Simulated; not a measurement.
# [C3H5O2]− (SMILES C[O-].C=C=O): a chain of runs

Wanted: a series of 40 runs (revPBE0-D3(BJ)/def2-TZVP, r2SCANh-D3(BJ)/def2-TZVP, r2SCANh-D4/def2-TZVP, HSE06-D4/def2-TZVP, B3LYP-D4/def2-TZVP, LC-wPBE/def2-TZVP, SVWN5/def2-TZVP, PBE-D3(BJ)-ATM/def2-TZVP) of C3H5O2 and its partners. 

The calculation is run with an electronic-structure code.

## (1) Starting point

[C3H5O2]− has 10 atoms, charge -1, and is taken as a singlet. SMILES: `C[O-].C=C=O`. Geometry: relaxed at GFN2-xTB.

Bond lengths: C1–O2 1.295 Å, C6–C7 1.280 Å, C7–O8 1.187 Å, C1–H3 1.133 Å, C1–H4 1.172 Å, C1–H5 1.133 Å, C6–H9 1.116 Å, C6–H10 1.071 Å. Angles: C6–C7–O8 175.2°, O2–C1–H3 115.9°, O2–C1–H4 113.5°, O2–C1–H5 115.8°, C7–C6–H9 120.8°, C7–C6–H10 125.4°, H3–C1–H4 102.3°, H3–C1–H5 105.4°, H4–C1–H5 102.3°, H9–C6–H10 113.8°.

## (2) A single-point energy at revPBE0-D3(BJ)/def2-TZVP (run 1)

The input, in.yaml:

```yaml
crystal:
  periodic: [false, false, false]
  atoms:
    - {symbol: C, position_ang: [-0.245470, -1.743380, 1.099620]}
    - {symbol: O, position_ang: [0.669810, -2.659230, 1.075500]}
    - {symbol: H, position_ang: [-1.262190, -2.050470, 0.705310]}
    - {symbol: H, position_ang: [0.008600, -0.811840, 0.435820]}
    - {symbol: H, position_ang: [-0.444970, -1.271600, 2.110100]}
    - {symbol: C, position_ang: [0.601530, 1.336000, -1.023930]}
    - {symbol: C, position_ang: [-0.202820, 2.309940, -1.229720]}
    - {symbol: O, position_ang: [-1.016520, 3.163820, -1.365530]}
    - {symbol: H, position_ang: [0.291260, 0.460210, -0.405410]}
    - {symbol: H, position_ang: [1.600780, 1.266550, -1.401780]}
basis:
  gaussian:
    orbitals: def2-TZVP
hamiltonian:
  xc: {name: revPBE0}
  dispersion: d3bj
total_charge: -1
```

On the command line:

```bash
$ dft run in.yaml --threads 1 --pin off --max-ram 2610MiB --events-out events.jsonl --progress --plain --runs-dir runs
```

The program printed:

```text
Warning: RAYON_NUM_THREADS=1 ignored (pool sized by the plan → 1); use --threads N
Functional definition: revPBE0
  name "revPBE0"
  parameter a = 0.25
  parameter kappa = 1.245
  parameter beta = 0.06672455060314922
  exchange = (1 - a)*pbe_x(kappa = kappa, mu = beta*pi^2/3) + a*exact_x
  correlation = pbe_c(beta = beta)
1062 factors; their error is unknown
mean field evaluation 1: about -7277.9716 eV, gradient 5.2e1 eV
mean field evaluation 2: about -7117.1164 eV, gradient 1.8e2 eV
mean field evaluation 4: about -7283.6359 eV, gradient 1.0e1 eV
mean field evaluation 8: about -7284.0912 eV, gradient 7.2e-1 eV
mean field evaluation 16: about -7284.1028 eV, gradient 9.6e-4 eV
mean field -7284.10278996 eV, -267.6858401888 hartree, gradient 3.9e-5 eV, S^2 0.000000; 0 other end points of the search recorded, 0 dependent functions left out
reference -7284.10282494 eV, -267.6858414744 hartree; 20, 20 occupied and 165, 165 virtual orbitals, 1062 factors
Total energy: -7284.38211525 eV, -267.6961052041 hartree
```

It took 9 s on 1 thread of Intel Xeon at 2.50GHz (Skylake/Cascade Lake), shared host; peak memory 0.25 GiB.

## (3) CH3O−: the energy at revPBE0-D3(BJ)/def2-TZVP (run 2)

The input, run.yaml:

```yaml
crystal:
  periodic: [false, false, false]
  atoms:
    - {symbol: C, position_ang: [-0.245470, -1.743380, 1.099620]}
    - {symbol: O, position_ang: [0.669810, -2.659230, 1.075500]}
    - {symbol: H, position_ang: [-1.262190, -2.050470, 0.705310]}
    - {symbol: H, position_ang: [0.008600, -0.811840, 0.435820]}
    - {symbol: H, position_ang: [-0.444970, -1.271600, 2.110100]}
basis:
  gaussian: {orbitals: def2-TZVP}
total_charge: -1
hamiltonian: {xc: {name: revPBE0}, dispersion: d3bj}
```

On the command line:

```bash
$ dft run run.yaml --threads 1 --pin off --max-ram 2610MiB --events-out events.jsonl --progress --plain --runs-dir runs
```

The program printed, cut to the lines that bear on the results:

```text
Warning: RAYON_NUM_THREADS=1 ignored (pool sized by the plan → 1); use --threads N
[... 7 set-up lines as earlier in the session ...]
463 factors; their error is unknown
mean field evaluation 1: about -3131.3386 eV, gradient 1.0e1 eV
mean field evaluation 2: about -3131.4424 eV, gradient 8.0e0 eV
mean field evaluation 4: about -3131.5816 eV, gradient 9.9e-1 eV
mean field evaluation 8: about -3131.5860 eV, gradient 3.2e-2 eV
mean field -3131.58604687 eV, -115.0836645571 hartree, gradient 3.3e-5 eV, S^2 0.000000; 0 other end points of the search recorded, 0 dependent functions left out
reference -3131.58607069 eV, -115.0836654325 hartree; 9, 9 occupied and 71, 71 virtual orbitals, 463 factors
Total energy: -3131.68111686 eV, -115.0871583151 hartree
```

It took 2 s on 1 thread of Intel Xeon at 2.50GHz (Skylake/Cascade Lake), shared host; peak memory 0.11 GiB.

Runs 3 to 15 aren't shown in full; the table further down has their settings and results.

## (4) The energy at HSE06-D4/def2-TZVP (run 16)

run.yaml, as its differences from that of step 3:

```diff
@@ -1 +1,3 @@
+basis:
+  gaussian: {orbitals: def2-TZVP}
 crystal:
@@ -8,5 +10,8 @@
     - {symbol: H, position_ang: [-0.444970, -1.271600, 2.110100]}
-basis:
-  gaussian: {orbitals: def2-TZVP}
+    - {symbol: C, position_ang: [0.601530, 1.336000, -1.023930]}
+    - {symbol: C, position_ang: [-0.202820, 2.309940, -1.229720]}
+    - {symbol: O, position_ang: [-1.016520, 3.163820, -1.365530]}
+    - {symbol: H, position_ang: [0.291260, 0.460210, -0.405410]}
+    - {symbol: H, position_ang: [1.600780, 1.266550, -1.401780]}
 total_charge: -1
-hamiltonian: {xc: {name: revPBE0}, dispersion: d3bj}
+hamiltonian: {xc: hse06, dispersion: d4}
```

On the command line:

```bash
$ dft run run.yaml --threads 1 --pin off --max-ram 2610MiB --events-out events.jsonl --progress --plain --runs-dir runs
```

The program printed:

```text
Warning: RAYON_NUM_THREADS=1 ignored (pool sized by the plan → 1); use --threads N
Functional definition: HSE06
  name "HSE06"
[... 1 set-up line as earlier in the session ...]
  parameter omega = 0.11/bohr
  exchange = pbe_x - a*pbe_x_sr(omega) + a*exact_x_sr(omega)
  correlation = pbe_c
1062 factors; their error is unknown
84 factors; integrals over basis functions are off by at most 4.3e-7 eV
mean field evaluation 1: about -7272.0083 eV, gradient 5.5e1 eV
mean field evaluation 2: about -7105.0316 eV, gradient 1.8e2 eV
mean field evaluation 4: about -7278.4232 eV, gradient 1.0e1 eV
mean field evaluation 8: about -7278.9032 eV, gradient 1.0e0 eV
mean field evaluation 16: about -7278.9155 eV, gradient 3.6e-4 eV
mean field -7278.91545225 eV, -267.4952090442 hartree, gradient 5.5e-5 eV, S^2 0.000000; 0 other end points of the search recorded, 0 dependent functions left out
reference -7278.91548954 eV, -267.4952104145 hartree; 20, 20 occupied and 165, 165 virtual orbitals, 1062 factors
Total energy: -7279.01615678 eV, -267.4989098674 hartree
```

Run time: 9.6 s. Hardware: 1 thread of Intel Xeon at 2.50GHz (Skylake/Cascade Lake), shared host; peak memory 0.27 GiB.

Runs 17 to 39 aren't shown in full; the table further down has their settings and results.

## (5) C2H2O among ghost functions: the energy at PBE-D3(BJ)-ATM/def2-TZVP (with ghost functions) (run 40)

The input, in.yaml:

```yaml
crystal:
  periodic: [false, false, false]
  atoms:
    - {symbol: C, position_ang: [0.601530, 1.336000, -1.023930]}
    - {symbol: C, position_ang: [-0.202820, 2.309940, -1.229720]}
    - {symbol: O, position_ang: [-1.016520, 3.163820, -1.365530]}
    - {symbol: H, position_ang: [0.291260, 0.460210, -0.405410]}
    - {symbol: H, position_ang: [1.600780, 1.266550, -1.401780]}
basis:
  gaussian:
    orbitals: def2-TZVP
    ghost_atoms: [{symbol: C, position_ang: [-0.245470, -1.743380, 1.099620]}, {symbol: O, position_ang: [0.669810, -2.659230, 1.075500]}, {symbol: H, position_ang: [-1.262190, -2.050470, 0.705310]}, {symbol: H, position_ang: [0.008600, -0.811840, 0.435820]}, {symbol: H, position_ang: [-0.444970, -1.271600, 2.110100]}]
hamiltonian:
  xc: {name: PBE}
  dispersion: d3bjatm
```

On the command line:

```bash
$ dft run in.yaml --threads 1 --pin off --max-ram 2610MiB --events-out events.jsonl --progress --plain --runs-dir runs
```

The program printed:

```text
Warning: RAYON_NUM_THREADS=1 ignored (pool sized by the plan → 1); use --threads N
Functional definition: PBE
  name "PBE"
  parameter kappa = 0.804
[... 1 set-up line as earlier in the session ...]
  exchange = pbe_x(kappa = kappa, mu = beta*pi^2/3)
[... 1 set-up line as earlier in the session ...]
1016 factors; their error is unknown
mean field evaluation 1: about -4142.0378 eV, gradient 5.9e1 eV
mean field evaluation 2: about -4135.7895 eV, gradient 7.3e1 eV
mean field evaluation 4: about -4149.2655 eV, gradient 7.1e0 eV
mean field evaluation 8: about -4149.3756 eV, gradient 3.2e-1 eV
mean field evaluation 16: about -4149.3758 eV, gradient 1.2e-5 eV
mean field -4149.37577755 eV, -152.4867472770 hartree, gradient 1.2e-5 eV, S^2 0.000000; 0 other end points of the search recorded, 0 dependent functions left out
reference -4149.37580735 eV, -152.4867483721 hartree; 11, 11 occupied and 174, 174 virtual orbitals, 1016 factors
Total energy: -4149.43333042 eV, -152.4888623061 hartree
```

Wall time 5.1 s (1 thread of Intel Xeon at 2.50GHz (Skylake/Cascade Lake), shared host); peak memory 0.18 GiB.

## (6) All runs side by side

```csv
run,level,fragment atoms,contact,partner,energy (Eh),dispersion energy (kJ/mol),wall time
1,revPBE0-D3(BJ)/def2-TZVP,–,–,base,-267.696105,-26.95,9 s
2,revPBE0-D3(BJ)/def2-TZVP,"(1, 2, 3, 4, 5)",base,fragment,-115.087158,-9.17,2 s
3,revPBE0-D3(BJ)/def2-TZVP (with ghost functions),"(1, 2, 3, 4, 5)",base,fragment with ghosts,-115.088156,-9.17,7.2 s
4,revPBE0-D3(BJ)/def2-TZVP,"(6, 7, 8, 9, 10)",base,fragment,-152.592222,-12.80,3.3 s
5,revPBE0-D3(BJ)/def2-TZVP (with ghost functions),"(6, 7, 8, 9, 10)",base,fragment with ghosts,-152.592253,-12.80,6.9 s
6,r2SCANh-D3(BJ)/def2-TZVP,–,–,base,-267.656123,-3.73,13 s
7,r2SCANh-D3(BJ)/def2-TZVP,"(1, 2, 3, 4, 5)",base,fragment,-115.068902,-0.93,3.6 s
8,r2SCANh-D3(BJ)/def2-TZVP (with ghost functions),"(1, 2, 3, 4, 5)",base,fragment with ghosts,-115.069857,-0.93,11 s
9,r2SCANh-D3(BJ)/def2-TZVP,"(6, 7, 8, 9, 10)",base,fragment,-152.567571,-1.43,4.5 s
10,r2SCANh-D3(BJ)/def2-TZVP (with ghost functions),"(6, 7, 8, 9, 10)",base,fragment with ghosts,-152.567592,-1.43,9.3 s
11,r2SCANh-D4/def2-TZVP,–,–,base,-267.656102,-3.67,14 s
12,r2SCANh-D4/def2-TZVP,"(1, 2, 3, 4, 5)",base,fragment,-115.069018,-1.24,3.3 s
13,r2SCANh-D4/def2-TZVP (with ghost functions),"(1, 2, 3, 4, 5)",base,fragment with ghosts,-115.069974,-1.24,11 s
14,r2SCANh-D4/def2-TZVP,"(6, 7, 8, 9, 10)",base,fragment,-152.567486,-1.21,4.5 s
15,r2SCANh-D4/def2-TZVP (with ghost functions),"(6, 7, 8, 9, 10)",base,fragment with ghosts,-152.567507,-1.21,9.6 s
16,HSE06-D4/def2-TZVP,–,–,base,-267.498910,-9.71,9.6 s
17,HSE06-D4/def2-TZVP,"(1, 2, 3, 4, 5)",base,fragment,-115.003090,-3.74,2 s
18,HSE06-D4/def2-TZVP (with ghost functions),"(1, 2, 3, 4, 5)",base,fragment with ghosts,-115.004056,-3.74,7.5 s
19,HSE06-D4/def2-TZVP,"(6, 7, 8, 9, 10)",base,fragment,-152.477526,-3.73,3 s
20,HSE06-D4/def2-TZVP (with ghost functions),"(6, 7, 8, 9, 10)",base,fragment with ghosts,-152.477552,-3.73,7.8 s
21,B3LYP-D4/def2-TZVP,–,–,base,-267.837375,-19.58,8.4 s
22,B3LYP-D4/def2-TZVP,"(1, 2, 3, 4, 5)",base,fragment,-115.151443,-8.18,1.7 s
23,B3LYP-D4/def2-TZVP (with ghost functions),"(1, 2, 3, 4, 5)",base,fragment with ghosts,-115.152552,-8.18,7.8 s
24,B3LYP-D4/def2-TZVP,"(6, 7, 8, 9, 10)",base,fragment,-152.668232,-8.01,2.8 s
25,B3LYP-D4/def2-TZVP (with ghost functions),"(6, 7, 8, 9, 10)",base,fragment with ghosts,-152.668260,-8.01,7.2 s
26,LC-wPBE/def2-TZVP,–,–,base,-267.633795,–,9.3 s
27,LC-wPBE/def2-TZVP,"(1, 2, 3, 4, 5)",base,fragment,-115.071163,–,1.8 s
28,LC-wPBE/def2-TZVP (with ghost functions),"(1, 2, 3, 4, 5)",base,fragment with ghosts,-115.071738,–,7.8 s
29,LC-wPBE/def2-TZVP,"(6, 7, 8, 9, 10)",base,fragment,-152.553017,–,2.9 s
30,LC-wPBE/def2-TZVP (with ghost functions),"(6, 7, 8, 9, 10)",base,fragment with ghosts,-152.553043,–,6.6 s
31,SVWN5/def2-TZVP,–,–,base,-265.669120,–,7.2 s
32,SVWN5/def2-TZVP,"(1, 2, 3, 4, 5)",base,fragment,-114.225460,–,0.97 s
33,SVWN5/def2-TZVP (with ghost functions),"(1, 2, 3, 4, 5)",base,fragment with ghosts,-114.227032,–,3.9 s
34,SVWN5/def2-TZVP,"(6, 7, 8, 9, 10)",base,fragment,-151.412981,–,1.4 s
35,SVWN5/def2-TZVP (with ghost functions),"(6, 7, 8, 9, 10)",base,fragment with ghosts,-151.413015,–,3.3 s
36,PBE-D3(BJ)-ATM/def2-TZVP,–,–,base,-267.523827,-12.29,12 s
37,PBE-D3(BJ)-ATM/def2-TZVP,"(1, 2, 3, 4, 5)",base,fragment,-115.008492,-3.86,1.4 s
38,PBE-D3(BJ)-ATM/def2-TZVP (with ghost functions),"(1, 2, 3, 4, 5)",base,fragment with ghosts,-115.010190,-3.86,7.2 s
39,PBE-D3(BJ)-ATM/def2-TZVP,"(6, 7, 8, 9, 10)",base,fragment,-152.488826,-5.55,2.1 s
40,PBE-D3(BJ)-ATM/def2-TZVP (with ghost functions),"(6, 7, 8, 9, 10)",base,fragment with ghosts,-152.488862,-5.55,5.1 s
```

## (7) Summary of results

```
                                                                                                                                            quantity          value
                                                                                                   C2H2O among ghost functions, run 40: total energy  -152.48886 Eh
                                                                                              C2H2O among ghost functions, run 40: dispersion energy   -5.55 kJ/mol
              interaction energy of the rigid parts CH3O− and C2H2O (parts in their own basis; closest atoms 1.55 Å apart), revPBE0-D3(BJ)/def2-TZVP      -0.455 eV
interaction energy of the rigid parts CH3O− and C2H2O (parts in the whole basis, counterpoise; closest atoms 1.55 Å apart), r2SCANh-D3(BJ)/def2-TZVP      -0.508 eV
              interaction energy of the rigid parts CH3O− and C2H2O (parts in their own basis; closest atoms 1.55 Å apart), r2SCANh-D3(BJ)/def2-TZVP      -0.535 eV
      interaction energy of the rigid parts CH3O− and C2H2O (parts in the whole basis, counterpoise; closest atoms 1.55 Å apart), HSE06-D4/def2-TZVP      -0.471 eV
                    interaction energy of the rigid parts CH3O− and C2H2O (parts in their own basis; closest atoms 1.55 Å apart), HSE06-D4/def2-TZVP      -0.498 eV
                    interaction energy of the rigid parts CH3O− and C2H2O (parts in their own basis; closest atoms 1.55 Å apart), B3LYP-D4/def2-TZVP      -0.482 eV
       interaction energy of the rigid parts CH3O− and C2H2O (parts in the whole basis, counterpoise; closest atoms 1.55 Å apart), LC-wPBE/def2-TZVP      -0.245 eV
         interaction energy of the rigid parts CH3O− and C2H2O (parts in the whole basis, counterpoise; closest atoms 1.55 Å apart), SVWN5/def2-TZVP      -0.791 eV
```

**Reading.** At revPBE0-D3(BJ)/def2-TZVP: the interaction energy of the rigid parts CH3O− and C2H2O (parts in their own basis; closest atoms 1.55 Å apart) is −0.46 eV (−43.9 kJ/mol): the parts attract. Without counterpoise this holds the superposition error of the basis. At r2SCANh-D3(BJ)/def2-TZVP: the interaction energy of the rigid parts CH3O− and C2H2O (parts in the whole basis, counterpoise; closest atoms 1.55 Å apart) is −0.51 eV (−11.7 kcal/mol): the parts attract. The basis-set superposition error is 2.6 kJ/mol. At r2SCANh-D3(BJ)/def2-TZVP: the interaction energy of the rigid parts CH3O− and C2H2O (parts in their own basis; closest atoms 1.55 Å apart) is −0.53 eV (−12.3 kcal/mol): the parts attract. At HSE06-D4/def2-TZVP: the interaction energy of the rigid parts CH3O− and C2H2O (parts in the whole basis, counterpoise; closest atoms 1.55 Å apart) is −0.47 eV (−10.9 kcal/mol): the parts attract. At HSE06-D4/def2-TZVP: the interaction energy of the rigid parts CH3O− and C2H2O (parts in their own basis; closest atoms 1.55 Å apart) is −0.50 eV (−48.0 kJ/mol): the parts attract. Totals of different functionals can't be ranked against each other. All runs together took 4.1 min, the longest 14 s.
